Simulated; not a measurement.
Input file for the program: SC-NEVPT2 on CASSCF(4,5)/cc-pV(D+d)Z on AlH, a point of a bond scan (R = 1.662 Å). Files ending in .json are basis or fitting sets from the Basis Set Exchange.

Input:
```yaml
crystal:
  periodic: [false, false, false]
  atoms:
    - {symbol: Al, position_ang: [-0.00000000, -0.00000000, -0.11871804]}
    - {symbol: H, position_ang: [0.00000000, 0.00000000, 1.54333458]}
basis:
  gaussian:
    orbitals: cc-pV_D+d_Z.json
    pivot_positions_ang: [[-0.00000000, -0.00000000, -0.11871804], [0.00000000, 0.00000000, 1.54333458]]
magnetization: {spin_polarized: false}
correlation: {method: sc_nevpt2, electrons: outside_noble_gas, active_space: {window: {electrons: 4, orbitals: 5}}}
output: {orbitals: {seedname: ./end}}
```

Program output:

```
WARN dft: RAYON_NUM_THREADS=2 ignored (pool sized by the plan → 2); use --threads N
Functional definition: HF
integrals: 0.00 GiB planned
321 factors; integrals over basis functions are off by at most 3.2e-4 eV
mean field: 0.04 GiB planned
mean field evaluation 1: about -6597.2659 eV, gradient 6.3e0 eV
mean field evaluation 2: about -6597.2661 eV, gradient 6.3e0 eV
mean field evaluation 4: about -6597.5503 eV, gradient 3.6e-1 eV
mean field evaluation 8: about -6597.5517 eV, gradient 1.3e-6 eV
mean field -6597.55172480 eV, -242.4555539054 hartree, gradient 8.4e-6 eV, S^2 0.000000; 0 other end points of the search recorded, 0 dependent functions left out; unrestricted orbitals would lower it
reference -6597.55172480 eV, -242.4555539054 hartree; 7, 7 occupied and 21, 21 virtual orbitals, 321 factors
configuration interaction: 0.03 GiB planned
configuration interaction: 0.00 GiB planned
state -6598.76481542 eV, -242.5001341634 hartree
state -6598.76481542 eV, -242.5001341634 hartree; corrected -6599.27625709 eV, -242.5189292979 hartree
Total energy: -6599.27625709 eV, -242.5189292979 hartree
```

The calculation finished and met its thresholds.

Cost: about 0.7 core-seconds (a rough figure).
